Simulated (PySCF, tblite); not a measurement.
Isomers of [C5H12P]- (charge -1), one GFN2-xTB conformer each. Single-point energies are computed at PBE0/pcSseg-1 (PySCF, gas phase, no added dispersion term), electronic only.

| SMILES | GFN2-xTB relative energy (kcal/mol) |
| --- | --- |
| C[P-]CC(C)C | 8.4 |
| CC(C)(C)C[PH-] | 0.0 |
| CC[C@H](C)[P-]C | 10.0 |
| CCC(C)(C)[PH-] | 3.1 |
| CCC[P-]CC | 11.2 |

Conformers: `[CH3:1][P-:2][CH2:3][CH:4]([CH3:5])[CH3:6]` (charge -1) with C1–P2–C3–C4 180°, P2–C3–C4–C5 169°; `[CH3:1][C:2]([CH3:3])([CH3:4])[CH2:5][PH-:6]` (charge -1) with C2–C5–P6–H 79°; `[CH3:1][CH2:2][C@H:3]([CH3:4])[P-:5][CH3:6]` (charge -1) with C1–C2–C3–C4 -169°, C2–C3–P5–C6 -153°; `[CH3:1][CH2:2][C:3]([CH3:4])([CH3:5])[PH-:6]` (charge -1) with C1–C2–C3–C4 179°, C2–C3–P6–H -59°; `[CH3:1][CH2:2][CH2:3][P-:4][CH2:5][CH3:6]` (charge -1) with C1–C2–C3–P4 180°, C2–C3–P4–C5 180°, C3–P4–C5–C6 180°.

What does PBE0/pcSseg-1 give for the same structures?

```
         SMILES  PBE0/pcSseg-1 E (Eh)  PBE0/pcSseg-1 (kcal/mol)  GFN2-xTB (kcal/mol)  point group
 CC(C)(C)C[PH-]            -538.68307                       0.0                  0.0            –
 CCC(C)(C)[PH-]            -538.68120                       1.2                  3.1           C1
CC[C@H](C)[P-]C            -538.67733                       3.6                 10.0           C1
    C[P-]CC(C)C            -538.67608                       4.4                  8.4           C1
      CCC[P-]CC            -538.67454                       5.4                 11.2           Cs
```

Both levels put the same isomer lowest; measured from each level's own lowest isomer, the values differ by up to 6.4 kcal/mol (CC[C@H](C)[P-]C: 10.0 against 3.6). As drawn, the lowest has a quaternary carbon, which the highest lacks. Neighbours under 5.0 kcal/mol apart (CC(C)(C)C[PH-] and CCC(C)(C)[PH-]; CCC(C)(C)[PH-] and CC[C@H](C)[P-]C; CC[C@H](C)[P-]C and C[P-]CC(C)C; C[P-]CC(C)C and CCC[P-]CC) can change places with a better method, another conformer or zero-point energy.

What happens when harmonic zero-point energies from GFN2-xTB frequencies are added?

| SMILES | ZPE (kcal/mol) | electronic (kcal/mol) | with ZPE (kcal/mol) |
| --- | --- | --- | --- |
| CC(C)(C)C[PH-] | 97.5 | 0.0 | 0.0 |
| CCC(C)(C)[PH-] | 97.3 | 1.2 | 1.0 |
| CC[C@H](C)[P-]C | 98.0 | 3.6 | 4.1 |
| C[P-]CC(C)C | 98.0 | 4.4 | 4.9 |
| CCC[P-]CC | 98.3 | 5.4 | 6.1 |

The zero-point energies span 1.0 kcal/mol. The order is unchanged.

As an exercise, what shares would exp(−E/RT) give at 1000 K from these electronic energies alone (no entropy, no degeneracies)?

RT = 1.987 kcal/mol: CC(C)(C)C[PH-] 52.8 %, CCC(C)(C)[PH-] 29.2 %, CC[C@H](C)[P-]C 8.6 %, C[P-]CC(C)C 5.8 %, CCC[P-]CC 3.6 %.

Wall times with 18 atoms in the input, where recorded: PBE0/pcSseg-1 NMR shielding in PySCF (5 runs), 18 to 99 s each. They ran on one thread of Arm Neoverse V1 or Arm Neoverse V2 (where recorded). Each time covers all that its run computed. Some hosts were shared, so the times are rough.
